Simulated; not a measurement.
Results of LDA+SOC (PAW) for spinel ZnGa2O4.

Numerical settings: plane-wave cutoff 520 eV, 8×8×8 k mesh, Fermi–Dirac smearing 0.01 eV, PAW data made under PBE.

Cell (measured lattice):

```xyz
14
Lattice="0.0000 4.1679 4.1679 4.1679 0.0000 4.1679 4.1679 4.1679 0.0000" Properties=species:S:1:pos:R:3 pbc="T T T"
Zn     0.0000     0.0000     0.0000
Zn     2.0840     2.0840     2.0840
Ga     3.1259     5.2099     3.1259
Ga     5.2099     3.1259     3.1259
Ga     3.1259     3.1259     5.2099
Ga     5.2099     5.2099     5.2099
O      5.1157     3.2201     5.1157
O      7.1996     5.3041     5.3041
O      5.1157     5.1157     3.2201
O      5.3041     7.1996     5.3041
O      3.2201     3.2201     3.2201
O      7.1996     7.1996     7.1996
O      3.2201     5.1157     5.1157
O      5.3041     5.3041     7.1996
```

Task: Predict the band gap and smallest direct gap on the k points sampled.

Result: 
- band gap = 2.53 eV (indirect)
- smallest direct gap on the k points sampled = 2.72 eV

Note: cell and atoms aren't relaxed at this level (largest force component 0.05 eV/Å, pressure -6.3 GPa).

Cost on a shared machine: roughly 11 core-minutes.

The program is a code for electronic structure.
